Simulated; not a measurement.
Input for the program: R-CCSD(T)/aug-cc-pVTZ on CH3F (SMILES CF).

Input:
```yaml
crystal:
  periodic: [false, false, false]
  atoms:
    - {symbol: C, position_ang: [0.08672985, -0.71236164, -0.22889416]}
    - {symbol: F, position_ang: [0.32033012, 0.51066980, 0.40338687]}
    - {symbol: H, position_ang: [-0.02825051, -1.47859878, 0.53634464]}
    - {symbol: H, position_ang: [-0.82289845, -0.62502595, -0.82320302]}
    - {symbol: H, position_ang: [0.93838050, -0.93642624, -0.87133675]}
basis:
  gaussian:
    orbitals: aug-cc-pVTZ
magnetization: {spin_polarized: false}
correlation: {method: ccsd_t, electrons: outside_noble_gas}
scf: {lower_state_search: off}
```

Output:

```
WARN dft: RAYON_NUM_THREADS=1 ignored (pool sized by the plan → 1); use --threads N
Functional definition: HF
these checks for a lower state are left out or cut short: stability, starts, cluster_reference, orbital_swaps, neighbouring_geometries, increment
integrals: 0.44 GiB planned
928 factors; integrals over basis functions are off by at most 7.1e-4 eV
mean field: 0.32 GiB planned
mean field evaluation 1: about -3784.0535 eV, gradient 2.2e1 eV
mean field evaluation 2: about -3784.0536 eV, gradient 2.2e1 eV
mean field evaluation 4: about -3785.0049 eV, gradient 2.5e0 eV
mean field evaluation 8: about -3785.0192 eV, gradient 3.8e-5 eV
mean field -3785.01920443 eV, -139.0968901847 hartree, gradient 1.5e-6 eV, S^2 0.000000; 0 other end points of the search recorded, 0 dependent functions left out
2 core orbitals not correlated
reference -3785.01920443 eV, -139.0968901847 hartree; 7, 7 occupied and 152, 152 virtual orbitals, 928 factors
second order -12.09771387 eV of doubles, -0.00000000 eV of singles
coupled cluster: 1.20 GiB planned
cycle   1  -12.19638991 eV  change   -9.9e-2 eV  update   6.8e-2
cycle   2  -12.45478763 eV  change   -2.6e-1 eV  update   1.9e-2
cycle   3  -12.51805479 eV  change   -6.3e-2 eV  update   9.1e-3
cycle   4  -12.51188483 eV  change    6.2e-3 eV  update   1.6e-3
cycle   5  -12.51153952 eV  change    3.5e-4 eV  update   5.9e-4
cycle   6  -12.51194962 eV  change   -4.1e-4 eV  update   1.7e-4
cycle   7  -12.51193607 eV  change    1.4e-5 eV  update   5.2e-5
cycle   8  -12.51191009 eV  change    2.6e-5 eV  update   1.8e-5
cycle   9  -12.51191297 eV  change   -2.9e-6 eV  update   5.7e-6
perturbative correction -0.39641973 eV, -0.0145681563 hartree
Total energy: -3797.92753713 eV, -139.5712626618 hartree
Checks for a lower state left out: stability, starts, cluster_reference, orbital_swaps, neighbouring_geometries, increment
```

The run converged.

Cost: roughly 20 core-seconds.
